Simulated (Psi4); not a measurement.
**One shape, several levels: doublet C2H5O**

We compute a comparison of 4 runs (UBHLYP/def2-SVPD, UCAM-B3LYP/def2-SVPD, UM06-2X/def2-SVPD, UM06-L/def2-SVPD) of doublet C2H5O. 

The calculation is run with Psi4 1.11.

2 further runs of the same task are left out: 2 set aside as unsound or not needed. Runs told in other sessions of the task aren't counted.

### 1 The molecule

The species is C2H5O (8 atoms), meant as a doublet with charge 0. As SMILES of the parent species, `CC[O-]`. The shape is that of a PBE0-D4/def2-TZVPD optimisation. That shape belongs to the parent species and isn't relaxed for this state.

Bond lengths: C1–C2 1.548 Å, C2–O3 1.325 Å, C1–H4 1.103 Å, C1–H5 1.097 Å, C1–H6 1.097 Å, C2–H7 1.138 Å, C2–H8 1.138 Å. Some angles: C1–C2–O3 114.4°, C1–C2–H7 104.5°, C1–C2–H8 104.5°, O3–C2–H7 114.8°, O3–C2–H8 114.8°, C2–C1–H4 112.2°, C2–C1–H5 109.5°, C2–C1–H6 109.5°, H7–C2–H8 102.5°, H4–C1–H5 108.9°.

### 2 A single-point energy at UBHLYP/def2-SVPD (run 1)

c2h5o.xyz

```xyz
8
C2H5O
C     -0.440680     0.576090    -0.258010
C      0.455590    -0.573780     0.261950
O      1.696460    -0.210870     0.553250
H     -1.463760     0.234370    -0.488810
H      0.003400     1.006710    -1.163790
H     -0.492690     1.370710     0.496300
H      0.369470    -1.383990    -0.532330
H     -0.127780    -1.019260     1.131420
```

calc.py

```python
import psi4

psi4.set_memory(2200000000)
psi4.set_num_threads(1)
psi4.core.set_output_file('psi4.out', False)

with open('c2h5o.xyz') as f:
    atoms = ''.join(f.readlines()[2:])
mol = psi4.geometry('0 2\n' + atoms + 'symmetry c1')

options = {'reference': 'uks', 'puream': True, 'e_convergence': 1e-09, 'd_convergence': 1e-08, 'scf_type': 'pk', 'dft_radial_points': 99, 'dft_spherical_points': 590, 'maxiter': 100}
psi4.set_options(options)

energy_value, wavefunction = psi4.energy("bhhlyp/def2-SVPD", molecule=mol, return_wfn=True)
psi4.oeprop(wavefunction, "MULLIKEN_CHARGES", "DIPOLE", "WIBERG_LOWDIN_INDICES", title="BHHLYP")
print(f'bhhlyp/def2-SVPD energy: {energy_value:.10f} Eh')
```

Run with:

```console
python calc.py
```

psi4.out:

```text
[...]
  Running in c1 symmetry.
[...]
  Nuclear repulsion =   74.411617335371673
[...]
  Multiplicity = 2
[...]
  Nalpha       = 13
  Nbeta        = 12
[...]
    Number of basis functions: 103
[...]
   @UKS iter   1:  -153.97495566875961   -4.48353e-01   5.51375e-03 ADIIS/DIIS
[...]
   @UKS iter  14:  -154.17015193469095   -2.75691e-12   5.75891e-09 DIIS
[...]
   @S^2 Observed:                7.572046318E-01
[...]
  @UKS Final Energy:  -154.17015193469095
   => Energetics <=
    Nuclear Repulsion Energy =             74.4116173353716732
    One-Electron Energy =                -355.7802497421693033
    Two-Electron Energy =                 138.1805144924134083
    DFT Exchange-Correlation Energy =     -10.9820340203067239
    Empirical Dispersion Energy =           0.0000000000000000
    VV10 Nonlocal Energy =                  0.0000000000000000
    Total Energy =                       -154.1701519346909492
  UHF NO Occupations:
  HONO-2 :   11  A 1.9991486
  HONO-1 :   12  A 1.9979530
[...]
 Multipole Moments:
 ------------------------------------------------------------------------------------
     Multipole            Electronic (a.u.)      Nuclear  (a.u.)        Total (a.u.)
 ------------------------------------------------------------------------------------
 L = 1.  Multiply by 2.5417464519 to convert [e a0] to [Debye]
 Dipole X            :          3.5167752           -4.2623356           -0.7455605
 Dipole Y            :         -0.7498766            0.5211216           -0.2287550
 Dipole Z            :          1.2154498           -1.3881322           -0.1726824
 Magnitude           :                                                    0.7987543
[...]
```

Standard output:

```text
bhhlyp/def2-SVPD energy: -154.1701519347 Eh
```

Run time: 49 s. Hardware: 1 thread of AMD EPYC 7R43 (Zen 3), shared host; peak memory 1.1 GiB.

### 3 The energy at UCAM-B3LYP/def2-SVPD (run 2)

c2h5o.xyz is that of step 2.

run.py

```python
import psi4

psi4.set_memory(2200000000)
psi4.set_num_threads(1)
psi4.set_output_file('psi4.out', False)

with open('c2h5o.xyz') as f:
    atoms = ''.join(f.readlines()[2:])
geom = psi4.geometry('0 2\n' + atoms + 'symmetry c1\nno_reorient\nno_com')

options = {'reference': 'uks', 'puream': True, 'e_convergence': 1e-09, 'd_convergence': 1e-08, 'scf_type': 'pk', 'dft_radial_points': 99, 'dft_spherical_points': 590, 'maxiter': 100}
psi4.set_options(options)

result, w = psi4.energy("cam-b3lyp/def2-SVPD", return_wfn=True)
psi4.oeprop(w, "MAYER_INDICES", "MULLIKEN_CHARGES", "LOWDIN_CHARGES")
print(f'total energy {result:.8f} hartree = {result * 27.211386:.5f} eV')
```

Run with:

```console
python run.py
```

psi4.out:

```text
[...]
  Running in c1 symmetry.
[...]
  Nuclear repulsion =   74.411617335371673
[...]
  Multiplicity = 2
[...]
  Nalpha       = 13
  Nbeta        = 12
[...]
    Number of basis functions: 103
[...]
   @UKS iter   1:  -153.98047746950337   -4.10696e-01   5.92521e-03 DIIS/ADIIS
[...]
   @UKS iter  13:  -154.18517285556632   -1.08571e-11   7.73825e-09 DIIS
[...]
   @S^2 Observed:                7.553441416E-01
[...]
  @UKS Final Energy:  -154.18517285556632
   => Energetics <=
    Nuclear Repulsion Energy =             74.4116173353716732
    One-Electron Energy =                -355.7889582840404614
    Two-Electron Energy =                 142.5037483277802721
    DFT Exchange-Correlation Energy =     -15.3115802346777983
    Empirical Dispersion Energy =           0.0000000000000000
    VV10 Nonlocal Energy =                  0.0000000000000000
    Total Energy =                       -154.1851728555663215
  UHF NO Occupations:
  HONO-2 :   11  A 1.9994792
  HONO-1 :   12  A 1.9984432
[...]
 Multipole Moments:
 ------------------------------------------------------------------------------------
     Multipole            Electronic (a.u.)      Nuclear  (a.u.)        Total (a.u.)
 ------------------------------------------------------------------------------------
 L = 1.  Multiply by 2.5417464519 to convert [e a0] to [Debye]
 Dipole X            :        -23.3793397           22.5818115           -0.7975283
 Dipole Y            :          2.5200457           -2.7676173           -0.2475716
 Dipole Z            :         -7.5397155            7.3556267           -0.1840888
 Magnitude           :                                                    0.8551209
[...]
```

The script printed:

```text
total energy -154.18517286 hartree = -4195.59225 eV
```

Run time: 50 s. Hardware: 1 thread of AMD EPYC 7R43 (Zen 3), shared host; peak memory 1.2 GiB.

Run 3 isn't shown in full; the table further down has it.

### 4 A single-point energy at UM06-L/def2-SVPD (run 4)

job.json

```json
{
  "schema_name": "qcschema_input",
  "schema_version": 1,
  "molecule": {
    "schema_name": "qcschema_molecule",
    "schema_version": 2,
    "symbols": ["C", "C", "O", "H", "H", "H", "H", "H"],
    "geometry": [-0.83276451, 1.08865232, -0.48756824, 0.86094033, -1.08428706, 0.49501376, 3.20584478, -0.39848655, 1.04549098, -2.76610551, 0.44289511, -0.92371703, 0.00642507, 1.90240619, -2.19924437, -0.93104916, 2.5902665, 0.93787108, 0.69819711, -2.61536206, -1.00595791, -0.2414692, -1.92612225, 2.13807393],
    "molecular_charge": 0,
    "molecular_multiplicity": 2,
    "fix_symmetry": "c1"
  },
  "driver": "energy",
  "model": {
    "method": "m06-l",
    "basis": "def2-SVPD"
  },
  "keywords": {
    "reference": "uks",
    "puream": true,
    "e_convergence": 1e-09,
    "d_convergence": 1e-08,
    "scf_type": "pk",
    "dft_radial_points": 99,
    "dft_spherical_points": 590,
    "maxiter": 100,
    "scf_properties": ["MULLIKEN_CHARGES", "WIBERG_LOWDIN_INDICES", "QUADRUPOLE"]
  }
}
```

Run with:

```console
psi4 --qcschema job.json -n 1 --memory 2200MB
```

stdout:

```text
[...]
  Running in c1 symmetry.
[...]
  Nuclear repulsion =   74.411617366129448
[...]
  Multiplicity = 2
[...]
  Nalpha       = 13
  Nbeta        = 12
[...]
    Number of basis functions: 103
[...]
   @UKS iter   1:  -153.97757561391202   -2.96428e-01   6.69203e-03 ADIIS/DIIS
[...]
   @UKS iter  13:  -154.23470443297072   -2.78533e-12   5.92877e-09 DIIS
[...]
   @S^2 Observed:                7.553674056E-01
[...]
  @UKS Final Energy:  -154.23470443297072
   => Energetics <=
    Nuclear Repulsion Energy =             74.4116173661294482
    One-Electron Energy =                -355.8775631648696276
    Two-Electron Energy =                 148.4255001737825808
    DFT Exchange-Correlation Energy =     -21.1942588080131280
    Empirical Dispersion Energy =           0.0000000000000000
    VV10 Nonlocal Energy =                  0.0000000000000000
    Total Energy =                       -154.2347044329707160
  UHF NO Occupations:
  HONO-2 :   11  A 1.9991845
  HONO-1 :   12  A 1.9988434
[...]
  Mulliken Charges: (a.u.)
   Center  Symbol    Alpha    Beta     Spin     Total
       1     C     2.95235  2.94384  0.00851  0.10381
       2     C     2.86078  3.01677 -0.15599  0.12244
       3     O     4.64581  3.74918  0.89663 -0.39500
       4     H     0.48277  0.48792 -0.00515  0.02931
       5     H     0.50050  0.49751  0.00299  0.00199
       6     H     0.50049  0.49749  0.00299  0.00202
       7     H     0.52866  0.40363  0.12503  0.06772
       8     H     0.52864  0.40366  0.12499  0.06770
   Total alpha = 13.00000, Total beta = 12.00000, Total charge = -0.00000
[...]
```

The result, in JSON:

```text
{
 "driver": "energy",
 "model": {
  "method": "m06-l",
  "basis": "def2-SVPD"
 },
 "success": true,
 "return_result": -154.23470443297072,
 "properties": {
  "calcinfo_nbasis": 103,
  "calcinfo_nmo": 103,
  "calcinfo_nalpha": 13,
  "calcinfo_nbeta": 12,
  "calcinfo_natom": 8,
  "nuclear_repulsion_energy": 74.41161736612945,
  "return_energy": -154.23470443297072,
  "scf_one_electron_energy": -355.8775631648696,
  "scf_two_electron_energy": 148.42550017378258,
  "scf_xc_energy": -21.194258808013128,
  "scf_dipole_moment": [-0.7798489216988016, -0.24294871153315278, -0.17984790746067336],
  "scf_total_energy": -154.23470443297072,
  "scf_iterations": 13
 }
}
```

Wall time 1.9 min (1 thread of AMD EPYC 7R43 (Zen 3), shared host); peak memory 1.1 GiB.

### 5 Overview of the runs

```
run                 level      task  energy (Eh)  dipole moment (D)  HOMO energy (eV)  LUMO energy (eV)  wall time
  1      UBHLYP/def2-SVPD    energy  -154.170152               2.03             -9.30             -2.25       49 s
  2  UCAM-B3LYP/def2-SVPD    energy  -154.185173               2.17             -9.15             -2.77       50 s
  3     UM06-2X/def2-SVPD  gradient  -154.174352               2.10             -9.18             -2.62    2.1 min
  4      UM06-L/def2-SVPD    energy  -154.234704               2.13             -6.19             -5.06    1.9 min
```

### 6 Summary of results

| quantity | value |
| --- | --- |
| run 4: total energy | -154.23470 Eh |
| run 4: dipole moment | 2.13 D |
| run 4: HOMO energy (highest over α and β) | -6.19 eV |
| run 4: LUMO energy (lowest over α and β) | -5.06 eV |
| run 4: ⟨S²⟩ | 0.755 |

What this shows: The dipole moment (its size) runs from 2.03 D (UBHLYP/def2-SVPD) to 2.17 D (UCAM-B3LYP/def2-SVPD). Totals of different functionals can't be ranked against each other. All runs together took 5.7 min, the longest 2.1 min.
